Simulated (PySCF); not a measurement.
**The first ionisation energy along the noble gases**

Calculated with PySCF 2.14 from differences of total energies of unrestricted determinants, without spin-orbit coupling. Values in eV. The last column holds reference values (NIST; (s) semi-empirical, (t) theoretical, else measured). Unmarked ones compare directly (S terms, centres of terms, or small fine structure); those marked * lie between the lowest fine-structure levels and include a spin-orbit shift.

| element | configurations | UHF | LDA | PBE | PBE0 | MP2 (valence) | CCSD (valence) | reference |
| --- | --- | --- | --- | --- | --- | --- | --- | --- |
| He (aug-cc-pVTZ with one added diffuse shell each of s, p, d type, non-relativistic) | 1s2 → 1s1 | 23.463 | 24.308 | 24.472 | 24.456 | 24.379 | 24.536 | 24.587 |
| Ne (aug-cc-pVTZ with one added diffuse shell each of s, p, d, f type, non-relativistic) | [Ne] → [He] 2s2 2p5 | 19.688 | 22.208 | 21.676 | 21.469 | 21.664 | 21.390 | 21.597 |
| Ar (aug-cc-pV(T+d)Z with one added diffuse shell each of s, p, d, f type, non-relativistic) | [Ar] → [Ne] 3s2 3p5 | 14.560 | 15.996 | 15.712 | 15.722 | 15.744 | 15.552 | 15.819 |
| Kr (aug-cc-pVTZ-PP with one added diffuse shell each of s, d, f type with ECP10MDF, ECP) | [Kr] → [Ar] 3d10 4s2 4p5 | 13.053 | 14.295 | 13.999 | 14.051 | 14.040 | 13.911 | 14.222 |
| Rn (aug-cc-pVTZ-PP with one added diffuse shell each of d, f type with ECP60MDF, ECP) | [Rn] → [Xe] 4f14 5d10 6s2 6p5 | 10.768 | 11.923 | 11.621 | 11.678 | 11.545 | 11.474 | 10.748 * |

Question: Fill in the row of Xe (aug-cc-pVTZ-PP with one added diffuse shell each of d, f type with ECP28MDF, ECP) ([Xe] → [Kr] 4d10 5s2 5p5).

Answer: UHF 11.465; LDA 12.610; PBE 12.328; PBE0 12.393; MP2 (valence) 12.308; CCSD (valence) 12.202; reference 12.565 (eV).

"Valence" correlates the outer s and p shells and, in groups 3 to 12 and the f block, the outer d or f shell, open or full, or the next shell where the ion has no valence electron left; the wider scheme adds the next inner shell.
